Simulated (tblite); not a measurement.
# One shape, several levels: C4H4O (SMILES O=C1C=CC1)

We compute a comparison of 3 runs (GFN2-xTB, GFN1-xTB, IPEA1-xTB) of C4H4O. The job is set up through a Python script.

The calculation is run with tblite 0.8.0.

18 further runs of the same task are left out: 18 set aside as unsound or not needed.

## (1) The structure to begin with

The species is C4H4O (9 atoms), meant as a singlet with charge 0. As SMILES, `O=C1C=CC1`. One bond was lengthened or shortened from a relaxed shape.

Bond lengths: O1–C2 1.194 Å, C2–C3 1.478 Å, C3–C4 1.340 Å, C2–C5 1.547 Å, C4–C5 1.510 Å, C3–H6 1.235 Å, C4–H7 1.075 Å, C5–H8 1.089 Å, C5–H9 1.089 Å. Some angles: O1–C2–C3 136.9°, O1–C2–C5 134.3°, C3–C2–C5 88.8°, C2–C3–C4 92.2°, C3–C4–C5 95.7°, C2–C5–C4 83.3°, C2–C3–H6 133.4°, C4–C3–H6 134.4°, C3–C4–H7 133.7°, C5–C4–H7 130.6°.

## (2) Energy and gradient at GFN2-xTB (run 1)

script.py reads:

```python
import json
import numpy as np
from tblite.interface import Calculator
from tblite.interface import symbols_to_numbers

geometry = """
O      1.564153    -1.297814     0.936237
C      0.724023    -0.608914     0.440187
C      0.681473     0.612336    -0.390843
C     -0.658177     0.600646    -0.430663
C     -0.822727    -0.644314     0.407777
H      1.553880     1.350050    -0.860840
H     -1.393157     1.236806    -0.889853
H     -1.253607    -1.508574    -0.095573
H     -1.306397    -0.510184     1.374107
"""
lines = [l.split() for l in geometry.strip().splitlines()]
symbols = [l[0] for l in lines]
numbers = np.array(symbols_to_numbers(symbols))
positions = np.array([l[1:4] for l in lines], float) / 0.52917721

tb = Calculator("GFN2-xTB", numbers, positions, charge=0, uhf=0)
tb.set("accuracy", 0.1)
tb.add("spin-polarization", 1.0)
res = tb.singlepoint()

print(f"total energy: {res.get('energy') * 627.5095:.8f} kcal/mol")
eps = np.atleast_2d(res.get("orbital-energies")) * 27.211386
occ = np.atleast_2d(res.get("orbital-occupations"))
filled = occ.sum(axis=0) if eps.shape[0] == 1 else occ[0]
homo = np.nonzero(filled > 0.5)[0].max()
print("  MO   occupation   energy/eV")
for i in range(max(0, homo - 4), min(eps.shape[1], homo + 5)):
    print(f"{i + 1:4d} {filled[i]:10.4f} {eps[0, i]:12.4f}")
mu = res.get("dipole") * 2.541746
print(f"Dipole moment: {np.linalg.norm(mu):.4f} D, components " + " ".join(f"{c:.4f}" for c in mu))
q = res.get("charges")
g = res.get("gradient")
print("atom     charge      dE/dx        dE/dy        dE/dz   (Eh/bohr)")
for i, s in enumerate(symbols):
    print(f"{s:<2}{i + 1:<3} {q[i]:9.4f} {g[i, 0]:12.7f} {g[i, 1]:12.7f} {g[i, 2]:12.7f}")
print(f"gradient norm {np.linalg.norm(g):.6f} Eh/bohr")
out = {k: np.asarray(res.get(k)).tolist() for k in ("energy", "gradient", "charges", "dipole", "orbital-energies", "orbital-occupations")}
out.update(symbols=symbols, positions=(positions * 0.529177210903).tolist())
json.dump(out, open("results.json", "w"))
```

On the command line:

```bash
python script.py
```

The log of the run:

```text
------------------------------------------------------------
  cycle        total energy    energy error   density error
------------------------------------------------------------
      1     -14.44614971255  -1.4638351E+01   1.5705262E-01
      2     -14.56326987095  -1.1712016E-01   7.2168211E-02
      3     -14.57162679191  -8.3569210E-03   4.3894312E-02
      4     -14.57250749191  -8.8070001E-04   2.1325075E-02
      5     -14.57831760181  -5.8101099E-03   5.8546022E-03
      6     -14.57858686373  -2.6926191E-04   2.0776693E-03
      7     -14.57862650168  -3.9637947E-05   6.1414011E-04
      8     -14.57862322432   3.2773546E-06   6.6714757E-04
      9     -14.57862822598  -5.0016630E-06   6.3652145E-05
     10     -14.57862824494  -1.8952658E-08   2.4746886E-05
     11     -14.57862824963  -4.6917741E-09   3.6083103E-06
     12     -14.57862824966  -2.9331204E-11   2.0683373E-06
     13     -14.57862824968  -2.0863311E-11   2.8102201E-07
------------------------------------------------------------

 total:                                   0.015 sec
total energy: -9148.22772364 kcal/mol
  MO   occupation   energy/eV
   9     1.0000     -13.6704
  10     1.0000     -12.9602
  11     1.0000     -12.6806
  12     1.0000     -11.8212
  13     1.0000     -11.0254
  14     0.0000      -7.9883
  15     0.0000      -5.2976
  16     0.0000      -0.9668
  17     0.0000       0.2263
Dipole moment: 3.3465 D, components -2.6090 1.6906 -1.2387
atom     charge      dE/dx        dE/dy        dE/dz   (Eh/bohr)
O 1     -0.3211    0.0009627   -0.0005978    0.0003426
C 2      0.2554   -0.0038604    0.0001693    0.0000679
C 3     -0.0568   -0.0392384   -0.0330468    0.0209371
C 4     -0.0027   -0.0019241   -0.0033875    0.0024344
C 5     -0.0929   -0.0015591   -0.0012140    0.0005711
H 6      0.0389    0.0460790    0.0382941   -0.0244010
H 7      0.0549    0.0000163    0.0000062   -0.0000266
H 8      0.0622   -0.0002833   -0.0001039    0.0001457
H 9      0.0621   -0.0001927   -0.0001196   -0.0000711
gradient norm 0.085423 Eh/bohr
```

Wall time 0.35 s (1 thread of Intel Xeon at 2.50GHz (Skylake/Cascade Lake), shared host).

## (3) Energy and forces at GFN1-xTB (run 2)

input.xyz reads:

```xyz
9

O      1.564153    -1.297814     0.936237
C      0.724023    -0.608914     0.440187
C      0.681473     0.612336    -0.390843
C     -0.658177     0.600646    -0.430663
C     -0.822727    -0.644314     0.407777
H      1.553880     1.350050    -0.860840
H     -1.393157     1.236806    -0.889853
H     -1.253607    -1.508574    -0.095573
H     -1.306397    -0.510184     1.374107
```

job.py reads:

```python
"""GFN1-xTB energy and gradient"""
import json
import numpy as np
from tblite.interface import Calculator
from tblite.interface import symbols_to_numbers

symbols = list(map(str, np.loadtxt("input.xyz", skiprows=2, usecols=0, dtype=str, ndmin=1)))
numbers = np.array(symbols_to_numbers(symbols))
positions = np.loadtxt("input.xyz", skiprows=2, usecols=(1, 2, 3), ndmin=2) / 0.529177210903

calculator = Calculator("GFN1-xTB", numbers, positions, charge=0, uhf=0)
calculator.set("verbosity", 0)
calculator.set("accuracy", 0.1)
wfn = calculator.singlepoint()

print(f"Total energy: {wfn.get('energy') * 27.211386:.8f} eV")
eps = np.atleast_2d(wfn.get("orbital-energies")) * 27.211386
occ = np.atleast_2d(wfn.get("orbital-occupations"))
filled = occ.sum(axis=0) if eps.shape[0] == 1 else occ[0]
homo = np.nonzero(filled > 0.5)[0].max()
print("  MO   occupation   energy/eV")
for i in range(max(0, homo - 4), min(eps.shape[1], homo + 5)):
    print(f"{i + 1:4d} {filled[i]:10.4f} {eps[0, i]:12.4f}")
mu = wfn.get("dipole") * 2.541746
print(f"dipole: {np.linalg.norm(mu):.4f} D, components " + " ".join(f"{c:.4f}" for c in mu))
q = wfn.get("charges")
g = wfn.get("gradient")
print("atom     charge      dE/dx        dE/dy        dE/dz   (Eh/bohr)")
for i, s in enumerate(symbols):
    print(f"{s:<2}{i + 1:<3} {q[i]:9.4f} {g[i, 0]:12.7f} {g[i, 1]:12.7f} {g[i, 2]:12.7f}")
print(f"gradient norm {np.linalg.norm(g):.6f} Eh/bohr")
out = {k: np.asarray(wfn.get(k)).tolist() for k in ("energy", "gradient", "charges", "dipole", "orbital-energies", "orbital-occupations")}
out.update(symbols=symbols, positions=(positions * 0.529177210903).tolist())
json.dump(out, open("results.json", "w"))
```

On the command line:

```bash
python job.py
```

The log of the run:

```text
Total energy: -414.27945784 eV
  MO   occupation   energy/eV
   9     2.0000     -14.9359
  10     2.0000     -14.1650
  11     2.0000     -13.7766
  12     2.0000     -12.7766
  13     2.0000     -12.1306
  14     0.0000      -8.7748
  15     0.0000      -6.1402
  16     0.0000      -3.6651
  17     0.0000      -3.3240
dipole: 4.2134 D, components -3.1762 2.2383 -1.6293
atom     charge      dE/dx        dE/dy        dE/dz   (Eh/bohr)
O 1     -0.4630    0.0048062   -0.0029201    0.0020511
C 2      0.4152   -0.0062371    0.0027443   -0.0017596
C 3     -0.0801   -0.0458397   -0.0366888    0.0231678
C 4      0.0170   -0.0031082   -0.0021725    0.0015593
C 5     -0.1009   -0.0003723    0.0020655   -0.0016096
H 6      0.0481    0.0471874    0.0385871   -0.0245577
H 7      0.0491    0.0028338   -0.0018218    0.0013206
H 8      0.0573    0.0002847    0.0007879    0.0010174
H 9      0.0573    0.0004453   -0.0005817   -0.0011894
gradient norm 0.091808 Eh/bohr
```

It took 0.31 s on 1 thread of Intel Xeon at 2.50GHz (Skylake/Cascade Lake), shared host.

## (4) Energy and forces at IPEA1-xTB (run 3)

job.py reads:

```python
import json
import numpy as np
from tblite.interface import Calculator

symbols = ["O", "C", "C", "C", "C", "H", "H", "H", "H"]
numbers = np.array([8, 6, 6, 6, 6, 1, 1, 1, 1])
positions = np.array([
    [1.564153, -1.297814, 0.936237],
    [0.724023, -0.608914, 0.440187],
    [0.681473, 0.612336, -0.390843],
    [-0.658177, 0.600646, -0.430663],
    [-0.822727, -0.644314, 0.407777],
    [1.553880, 1.350050, -0.860840],
    [-1.393157, 1.236806, -0.889853],
    [-1.253607, -1.508574, -0.095573],
    [-1.306397, -0.510184, 1.374107],
]) / 0.52917721

calc = Calculator("IPEA1-xTB", numbers, positions, charge=0, uhf=0)
calc.set("accuracy", 0.1)
calc.add("spin-polarization", 1.0)
res = calc.singlepoint()

print(f"total energy: {res.get('energy') * 627.5095:.8f} kcal/mol")
eps = np.atleast_2d(res.get("orbital-energies")) * 27.211386
occ = np.atleast_2d(res.get("orbital-occupations"))
filled = occ.sum(axis=0) if eps.shape[0] == 1 else occ[0]
homo = np.nonzero(filled > 0.5)[0].max()
print(f"HOMO {eps[0, homo]:.4f} eV")
if homo + 1 < eps.shape[1]:
    print(f"LUMO {eps[0, homo + 1]:.4f} eV, gap {eps[0, homo + 1] - eps[0, homo]:.4f} eV")
mu = res.get("dipole") * 2.541746
print(f"Dipole moment: {np.linalg.norm(mu):.4f} D, components " + " ".join(f"{c:.4f}" for c in mu))
q = res.get("charges")
g = res.get("gradient")
print("atom     charge      dE/dx        dE/dy        dE/dz   (Eh/bohr)")
for i, s in enumerate(symbols):
    print(f"{s:<2}{i + 1:<3} {q[i]:9.4f} {g[i, 0]:12.7f} {g[i, 1]:12.7f} {g[i, 2]:12.7f}")
print(f"gradient norm {np.linalg.norm(g):.6f} Eh/bohr")
out = {k: np.asarray(res.get(k)).tolist() for k in ("energy", "gradient", "charges", "dipole", "orbital-energies", "orbital-occupations")}
out.update(symbols=symbols, positions=(positions * 0.529177210903).tolist())
json.dump(out, open("results.json", "w"))
```

On the command line:

```bash
python job.py
```

The log of the run:

```text
------------------------------------------------------------
  cycle        total energy    energy error   density error
------------------------------------------------------------
      1     -16.25273602169  -1.6508460E+01   3.9098159E-01
      2     -16.30137164536  -4.8635624E-02   2.6439013E-01
      3     -16.26439281632   3.6978829E-02   1.9744458E-01
      4     -16.44892569515  -1.8453288E-01   7.2759165E-02
      5     -16.50462783499  -5.5702140E-02   6.9435196E-03
      6     -16.50504209835  -4.1426337E-04   1.4202219E-03
      7     -16.50504991036  -7.8120093E-06   7.0054809E-04
      8     -16.50505027976  -3.6939759E-07   4.3196928E-04
      9     -16.50505087613  -5.9637487E-07   1.4608980E-04
     10     -16.50505110475  -2.2861528E-07   9.9919659E-06
     11     -16.50505110512  -3.7139714E-10   1.1230501E-06
------------------------------------------------------------

 total:                                   0.012 sec
total energy: -10357.07636645 kcal/mol
HOMO -11.4914 eV
LUMO -7.4821 eV, gap 4.0093 eV
Dipole moment: 3.8483 D, components -2.9497 1.9954 -1.4585
atom     charge      dE/dx        dE/dy        dE/dz   (Eh/bohr)
O 1     -0.2925    0.0067121   -0.0047188    0.0033119
C 2      0.1688   -0.0088725    0.0033081   -0.0021537
C 3     -0.0307   -0.0597287   -0.0481684    0.0304487
C 4     -0.0055   -0.0029558   -0.0034710    0.0025013
C 5     -0.0440   -0.0025723   -0.0011571    0.0004517
H 6      0.0475    0.0657124    0.0547595   -0.0348905
H 7      0.0658    0.0018689   -0.0002473    0.0002090
H 8      0.0453   -0.0001660    0.0003286    0.0008970
H 9      0.0452    0.0000019   -0.0006336   -0.0007753
gradient norm 0.124749 Eh/bohr
```

It took 0.27 s on 1 thread of Intel Xeon at 2.50GHz (Skylake/Cascade Lake), shared host.

## (5) The series

| run | level | spin polarization | energy (Eh) | dipole moment (D) | HOMO energy (eV) | LUMO energy (eV) | wall time |
| --- | --- | --- | --- | --- | --- | --- | --- |
| 1 | GFN2-xTB | 1 | -14.578628 | 3.35 | -11.03 | -7.99 | 0.35 s |
| 2 | GFN1-xTB | – | -15.224489 | 4.21 | -12.13 | -8.77 | 0.31 s |
| 3 | IPEA1-xTB | 1 | -16.505051 | 3.85 | -11.49 | -7.48 | 0.27 s |

## (6) What came out

```
                       quantity         value
            run 3: total energy  -16.50505 Eh
           run 3: dipole moment        3.85 D
             run 3: HOMO energy     -11.49 eV
             run 3: LUMO energy      -7.48 eV
           run 3: HOMO–LUMO gap       4.01 eV
run 3: largest force on an atom    4.750 eV/Å
```

**Reading.** The dipole moment (its size) runs from 3.35 D (GFN2-xTB) to 4.21 D (GFN1-xTB). The HOMO–LUMO gap runs from 3.04 eV (GFN2-xTB) to 4.01 eV (IPEA1-xTB). Force-field and semi-empirical energies have zeros of their own, so their totals don't compare. All runs together took 0.93 s, the longest 0.35 s.
